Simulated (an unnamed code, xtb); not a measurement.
Pulling on the N1–H2 bond in NH3 (SMILES N) (multiplicity 1 held, fragments rigid). Energies count from the point at 1.014 Å.
Geometry at that point (charge 0, multiplicity 1):
| atom | x (Å) | y (Å) | z (Å) |
|---|---|---|---|
| N | 0.0004 | -0.0009 | 0.1116 |
| H | -0.5856 | -0.7374 | -0.2646 |
| H | -0.3489 | 0.8782 | -0.2523 |
| H | 0.9319 | -0.1345 | -0.2646 |

```tsv
level	energy at R = 3.243 Å (kcal/mol)	minus FCI/6-31G	cost
GFN2-xTB	135.24	35.32	-
R-MP2/6-31G	131.81	31.89	-
U-MP2/6-31G	100.70	0.78	-
R-SCS-MP2/6-31G	120.14	20.22	-
U-SCS-MP2/6-31G	101.06	1.14	-
R-CCSD/6-31G	106.10	6.18	-
U-CCSD/6-31G	99.79	-0.13	-
R-CCSD(T)/6-31G	92.75	-7.17	-
U-CCSD(T)/6-31G	100.12	0.20	-
R-CCSDT/6-31G	99.92	-0.01	-
SC-NEVPT2 on CASSCF(2,2)/6-31G	102.15	2.23	×1
FIC-NEVPT4(SD) on CASSCF(2,2)/6-31G	99.55	-0.37	×2
FIC-MRCISD on CASSCF(2,2)/6-31G	99.33	-0.59	-
FCI/6-31G	99.92	0.00	-
```

 Full CI is exact for the correlated electrons in its own basis alone.

The rows run from 92.75 (R-CCSD(T)/6-31G) to 135.24 kcal/mol (GFN2-xTB). At this long bond R-CCSD ends 6.18 kcal/mol above full CI and R-CCSD(T) falls 7.17 kcal/mol below it, which is a failure of these methods on a closed-shell reference and not the bond's true energy.

Restricted levels (R-, RO-) in cc, def2 and unpolarised 6-31G sets keep to the state of the molecule at rest. U- levels take the lowest unrestricted solution at each point, which mixes spins at long bonds. Active spaces are followed from a long bond inwards. Full CI gives the lowest state of the spin. Curves can end on different states.

Frozen-core correlation.

Doubts at one or more of the structures used: a restricted determinant that unrestricted orbitals would lower (R-MP2/6-31G, R-SCS-MP2/6-31G, R-CCSD/6-31G, R-CCSD(T)/6-31G, R-CCSDT/6-31G); a spin-contaminated determinant (U-MP2/6-31G, U-SCS-MP2/6-31G, U-CCSD/6-31G, U-CCSD(T)/6-31G); other coupled-cluster roots lie near (R-CCSD/6-31G, R-CCSD(T)/6-31G, R-CCSDT/6-31G); T1 above 0.05 (R-CCSD/6-31G, R-CCSD(T)/6-31G, R-CCSDT/6-31G).

Programs: unnamed code (Gaussian orbitals); xtb for the GFN methods. Values without a source in brackets are computed. The GFN methods have no spin term and hold the electronic entropy of 300 K.

Costs are rough ratios of core time to SC-NEVPT2 on CASSCF(2,2)/6-31G (about 0.22 s over the structures, on one shared machine); a dash marks a level with no comparable run of its own.

The unnamed code is an electronic-structure program.
